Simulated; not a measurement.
**C3H4F2 (SMILES F/C=C\CF): B3LYP/6-31G(d) (Cartesian functions)**

What is the vertical singlet–triplet gap of C3H4F2 at B3LYP/6-31G* (Cartesian functions)? 

Program for the calculation: unnamed code.

47 further runs of the same task are left out: 47 set aside as unsound or not needed.

### Step 1. The molecule

The species is C3H4F2 (9 atoms), meant as a singlet with charge 0. As SMILES, `F/C=C\CF`. Geometry: relaxed at PBE0-D4/def2-TZVP. This is one conformer, not always the lowest.

Bond lengths: F1–C2 1.336 Å, C2–C3 1.320 Å, C3–C4 1.485 Å, C4–F5 1.387 Å, C2–H6 1.084 Å, C3–H7 1.084 Å, C4–H8 1.095 Å, C4–H9 1.091 Å. Some angles: F1–C2–C3 122.6°, C2–C3–C4 124.9°, C3–C4–F5 109.9°, F1–C2–H6 112.2°, C3–C2–H6 125.2°, C2–C3–H7 117.2°, C4–C3–H7 117.9°, C3–C4–H8 111.0°, C3–C4–H9 111.5°, F5–C4–H8 107.0°.

### Step 2. A single-point energy at B3LYP/6-31G(d) (Cartesian functions)

Contents of in.yaml:

```yaml
crystal:
  periodic: [false, false, false]
  atoms:
    - {symbol: F, position_ang: [-1.771300, 0.696200, -0.764200]}
    - {symbol: C, position_ang: [-0.756800, -0.083800, -1.148800]}
    - {symbol: C, position_ang: [0.269900, -0.355400, -0.364300]}
    - {symbol: C, position_ang: [0.439500, 0.155200, 1.019400]}
    - {symbol: F, position_ang: [1.656600, 0.811400, 1.133700]}
    - {symbol: H, position_ang: [-0.888900, -0.458700, -2.156900]}
    - {symbol: H, position_ang: [1.042400, -1.001300, -0.765600]}
    - {symbol: H, position_ang: [0.449800, -0.666700, 1.742700]}
    - {symbol: H, position_ang: [-0.352600, 0.856800, 1.286900]}
basis:
  gaussian: {orbitals: "6-31G*"}
accuracy: high
total_charge: 0
hamiltonian: {xc: {name: B3LYP}}
output: {orbitals: {seedname: orbitals}}
```

Command:

```bash
$ dft run in.yaml --threads 1 --pin off --max-ram 3480MiB --events-out events.jsonl --progress --plain --runs-dir runs
```

The log of the run:

```text
Warning: RAYON_NUM_THREADS=1 ignored (pool sized by the plan → 1); use --threads N
Functional definition: B3LYP
  name "B3LYP"
  parameter a0 = 0.2
  parameter ax = 0.72
  parameter ac = 0.81
  exchange = (1 - a0 - ax)*slater_x + ax*b88_x + a0*exact_x
  correlation = (1 - ac)*vwn_rpa_c + ac*lyp_c
1883 factors; integrals over basis functions are off by at most 3.0e-9 eV
mean field evaluation 1: about -8605.1152 eV, gradient 4.0e1 eV
mean field evaluation 2: about -8604.2338 eV, gradient 4.3e1 eV
mean field evaluation 4: about -8608.4960 eV, gradient 2.1e0 eV
mean field evaluation 8: about -8608.6264 eV, gradient 2.0e-1 eV
mean field evaluation 16: about -8608.6265 eV, gradient 3.9e-5 eV
mean field -8608.62646291 eV, -316.3611873752 hartree, gradient 3.6e-8 eV, S^2 0.000000; 0 other end points of the search recorded, 0 dependent functions left out
reference -8608.62649242 eV, -316.3611884597 hartree; 20, 20 occupied and 63, 63 virtual orbitals, 1883 factors
Total energy: -8608.62649242 eV, -316.3611884597 hartree
```

Run time: 6.6 s. Hardware: 1 thread of Arm Neoverse V2, shared host; peak memory 0.26 GiB.

### Step 3. The triplet

Contents of in.yaml:

```yaml
crystal:
  periodic: [false, false, false]
  atoms:
    - symbol: F
      position_ang: [-1.771300, 0.696200, -0.764200]
    - symbol: C
      position_ang: [-0.756800, -0.083800, -1.148800]
    - symbol: C
      position_ang: [0.269900, -0.355400, -0.364300]
    - symbol: C
      position_ang: [0.439500, 0.155200, 1.019400]
    - symbol: F
      position_ang: [1.656600, 0.811400, 1.133700]
    - symbol: H
      position_ang: [-0.888900, -0.458700, -2.156900]
    - symbol: H
      position_ang: [1.042400, -1.001300, -0.765600]
    - symbol: H
      position_ang: [0.449800, -0.666700, 1.742700]
    - symbol: H
      position_ang: [-0.352600, 0.856800, 1.286900]
basis:
  gaussian:
    orbitals: "6-31G*"
magnetization:
  spin_polarized: true
  initial_magnetization: 2
hamiltonian:
  xc: {name: B3LYP}
accuracy: high
output: {orbitals: {seedname: orbitals}}
```

Command:

```bash
$ dft run in.yaml --threads 1 --pin off --max-ram 3480MiB --events-out events.jsonl --progress --plain --runs-dir runs
```

The log of the run:

```text
Warning: RAYON_NUM_THREADS=1 ignored (pool sized by the plan → 1); use --threads N
Functional definition: B3LYP
  name "B3LYP"
  parameter a0 = 0.2
  parameter ax = 0.72
  parameter ac = 0.81
  exchange = (1 - a0 - ax)*slater_x + ax*b88_x + a0*exact_x
  correlation = (1 - ac)*vwn_rpa_c + ac*lyp_c
1883 factors; integrals over basis functions are off by at most 3.0e-9 eV
mean field evaluation 1: about -8600.7073 eV, gradient 2.6e1 eV
mean field evaluation 2: about -8601.1087 eV, gradient 2.5e1 eV
mean field evaluation 4: about -8603.9371 eV, gradient 2.4e0 eV
mean field evaluation 8: about -8604.0819 eV, gradient 1.7e-1 eV
mean field evaluation 16: about -8604.0820 eV, gradient 2.6e-4 eV
mean field -8604.08202549 eV, -316.1941823805 hartree, gradient 9.3e-8 eV, S^2 2.006317; 0 other end points of the search recorded, 0 dependent functions left out
reference -8604.08205541 eV, -316.1941834799 hartree; 21, 19 occupied and 62, 64 virtual orbitals, 1883 factors
Total energy: -8604.08205541 eV, -316.1941834799 hartree
```

Run time: 12 s. Hardware: 1 thread of Arm Neoverse V2, shared host; peak memory 0.37 GiB.

### Step 4. What came out

Level: B3LYP/6-31G* (Cartesian functions).

```
                                        quantity          value
                           singlet: total energy  -316.36119 Eh
                            singlet: HOMO energy       -7.24 eV
                            singlet: LUMO energy        0.21 eV
                          singlet: HOMO–LUMO gap        7.44 eV
                           triplet: total energy  -316.19418 Eh
     triplet: HOMO energy (highest over α and β)       -2.75 eV
                                   triplet: ⟨S²⟩          2.006
vertical energy of the triplet above the singlet       4.544 eV
```

**Reading.** At this shape the triplet lies 4.54 eV (438 kJ/mol) above the singlet.
